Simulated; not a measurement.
The input, for the program:

```yaml
crystal:
  periodic: [false, false, false]
  atoms:
    - {symbol: Si, position_ang: [0.000000, 0.000000, 0.000000]}
    - {symbol: S, position_ang: [0.000000, 0.000000, 1.930000]}
basis:
  gaussian: {orbitals: cc-pVDZ}
magnetization: {spin_polarized: true, initial_magnetization: 2}
correlation: {method: ccsdt_q, electrons: outside_noble_gas}
```

```sh
$ dft run in.yaml --threads 1 --pin off --events-out ev --progress --plain --max-ram 2393MiB
```

**Question.** Roughly how long does this take on 1 thread of AMD EPYC 7B13, shared host, and how much host memory?

**Answer.** 11 s wall and 0.18 GiB.

```
673 factors; integrals over basis functions are off by at most 1.8e-7 eV
mean field evaluation 1: about -18676.1869 eV, gradient 9.5e0 eV
mean field evaluation 2: about -18676.1939 eV, gradient 9.5e0 eV
mean field evaluation 4: about -18677.1100 eV, gradient 1.9e0 eV
mean field evaluation 8: about -18677.2215 eV, gradient 2.9e-1 eV
mean field evaluation 16: about -18676.1866 eV, gradient 9.5e0 eV
mean field evaluation 32: about -18677.2352 eV, gradient 4.9e-4 eV
mean field evaluation 64: about -18676.9540 eV, gradient 3.4e-3 eV
mean field evaluation 96: about -18677.2352 eV, gradient 1.7e-6 eV
mean field evaluation 128: about -18677.0603 eV, gradient 2.1e-1 eV
mean field evaluation 160: about -18676.9546 eV, gradient 4.8e-1 eV
...
cycle  12  -5.84241326 eV  change    4.6e-5 eV  update   1.6e-4
cycle  13  -5.84240637 eV  change    6.9e-6 eV  update   7.2e-5
cycle  14  -5.84246818 eV  change   -6.2e-5 eV  update   3.0e-5
cycle  15  -5.84249802 eV  change   -3.0e-5 eV  update   1.6e-5
cycle  16  -5.84249929 eV  change   -1.3e-6 eV  update   7.6e-6
cycle  17  -5.84250119 eV  change   -1.9e-6 eV  update   4.4e-6
cycle  18  -5.84249770 eV  change    3.5e-6 eV  update   2.7e-6
cycle  19  -5.84249729 eV  change    4.1e-7 eV  update   1.4e-6
cycle  20  -5.84249832 eV  change   -1.0e-6 eV  update   8.5e-7
cycle  21  -5.84249888 eV  change   -5.6e-7 eV  update   5.2e-7
perturbative correction -0.02543157 eV, -0.0009345930 hartree
Total energy: -18683.10310548 eV, -686.5913752644 hartree
```
